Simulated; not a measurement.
Input (B3LYP-D3(BJ)/def2-TZVP):

Input:
```yaml
crystal:
  periodic: [false, false, false]
  atoms:
    - {symbol: Si, position_ang: [0.79668044, 0.02851473, 0.02505836]}
    - {symbol: O, position_ang: [-0.78695708, -0.00857073, 0.03231625]}
basis:
  gaussian:
    orbitals: def2-TZVP
hamiltonian:
  xc: b3lyp
  dispersion: d3bj
total_charge: -1
magnetization: {spin_polarized: true, initial_magnetization: 1}
relax: {f_tol: 0.002, max_steps: 150}
```

Output:

```
WARN dft: RAYON_NUM_THREADS=1 ignored (pool sized by the plan → 1); use --threads N
Functional definition: B3LYP
integrals: 0.01 GiB planned
412 factors; their error is unknown
mean field: 0.17 GiB planned
mean field evaluation 1: about -9924.6940 eV, gradient 1.8e1 eV
mean field evaluation 2: about -9919.3735 eV, gradient 4.4e1 eV
mean field evaluation 4: about -9926.1346 eV, gradient 5.0e-1 eV
mean field evaluation 8: about -9926.1367 eV, gradient 3.4e-2 eV
mean field evaluation 16: about -9926.1667 eV, gradient 4.3e-5 eV
mean field evaluation 32: about -9926.1667 eV, gradient 1.2e-5 eV
mean field -9926.16671239 eV, -364.7798984830 hartree, gradient 4.3e-5 eV, S^2 0.754573; 2 other end points of the search recorded, 0 dependent functions left out
the calculation of the forces begins
reference -9926.16687743 eV, -364.7799045481 hartree; 12, 11 occupied and 56, 57 virtual orbitals, 412 factors
relax step   1: F+E_penalty+E_count = -9926.20148716 eV  Δ(F+E_penalty+E_count) = +0.000e0 eV  max|allowed force component| = 5.897e-1 eV/Å  Δτ_max = 0.0000 Å  (74 SCF iters, accepted)
these checks for a lower state are left out or cut short: starts, cluster_reference, orbital_swaps, neighbouring_geometries, increment
integrals: 0.01 GiB planned
412 factors; their error is unknown
mean field: 0.17 GiB planned
mean field -9926.16970364 eV, -364.7800084092 hartree, gradient 1.7e-5 eV, S^2 0.754556; 0 other end points of the search recorded, 0 dependent functions left out
the calculation of the forces begins
reference -9926.16986866 eV, -364.7800144738 hartree; 12, 11 occupied and 56, 57 virtual orbitals, 412 factors
relax step   2: F+E_penalty+E_count = -9926.20448123 eV  Δ(F+E_penalty+E_count) = -2.994e-3 eV  max|allowed force component| = 3.278e-1 eV/Å  Δτ_max = 0.0033 Å  (33 SCF iters, accepted)
these checks for a lower state are left out or cut short: starts, cluster_reference, orbital_swaps, neighbouring_geometries, increment
integrals: 0.01 GiB planned
412 factors; their error is unknown
mean field: 0.17 GiB planned
mean field -9926.17099079 eV, -364.7800557113 hartree, gradient 1.7e-5 eV, S^2 0.754535; 0 other end points of the search recorded, 0 dependent functions left out
the calculation of the forces begins
reference -9926.17115580 eV, -364.7800617751 hartree; 12, 11 occupied and 56, 57 virtual orbitals, 412 factors
relax step   3: F+E_penalty+E_count = -9926.20577183 eV  Δ(F+E_penalty+E_count) = -1.291e-3 eV  max|allowed force component| = 1.039e-2 eV/Å  Δτ_max = 0.0040 Å  (33 SCF iters, accepted)
these checks for a lower state are left out or cut short: starts, cluster_reference, orbital_swaps, neighbouring_geometries, increment
integrals: 0.01 GiB planned
412 factors; their error is unknown
mean field: 0.17 GiB planned
mean field -9926.17099204 eV, -364.7800557573 hartree, gradient 1.6e-5 eV, S^2 0.754536; 0 other end points of the search recorded, 0 dependent functions left out
the calculation of the forces begins
reference -9926.17115705 eV, -364.7800618211 hartree; 12, 11 occupied and 56, 57 virtual orbitals, 412 factors
relax step   4: F+E_penalty+E_count = -9926.20577294 eV  Δ(F+E_penalty+E_count) = -1.115e-6 eV  max|allowed force component| = 3.520e-3 eV/Å  Δτ_max = 0.0002 Å  (23 SCF iters, accepted)
these checks for a lower state are left out or cut short: starts, cluster_reference, orbital_swaps, neighbouring_geometries, increment
integrals: 0.01 GiB planned
412 factors; their error is unknown
mean field: 0.17 GiB planned
mean field -9926.17099215 eV, -364.7800557613 hartree, gradient 8.9e-6 eV, S^2 0.754535; 0 other end points of the search recorded, 0 dependent functions left out
the calculation of the forces begins
reference -9926.17115716 eV, -364.7800618251 hartree; 12, 11 occupied and 56, 57 virtual orbitals, 412 factors
relax step   5: F+E_penalty+E_count = -9926.20577309 eV  Δ(F+E_penalty+E_count) = -1.446e-7 eV  max|allowed force component| = 1.508e-6 eV/Å  Δτ_max = 0.0000 Å  (22 SCF iters, accepted)
integrals: 0.01 GiB planned
412 factors; their error is unknown
mean field: 0.17 GiB planned
mean field evaluation 64: about -9924.8221 eV, gradient 1.7e1 eV
mean field -9926.17099215 eV, -364.7800557613 hartree, gradient 1.0e-5 eV, S^2 0.754535; 2 other end points of the search recorded, 0 dependent functions left out
the calculation of the forces begins
reference -9926.17115716 eV, -364.7800618251 hartree; 12, 11 occupied and 56, 57 virtual orbitals, 412 factors
Total energy: -9926.20593809 eV, -364.7813400008 hartree
Atom 0 at     0.789516     0.028347     0.025091 Å, force     0.000002     0.000000    -0.000000 eV/Å
Atom 1 at    -0.779792    -0.008403     0.032283 Å, force    -0.000002    -0.000000     0.000000 eV/Å
Dipole moment:     0.125136     0.002930    -0.000574 e Å
```
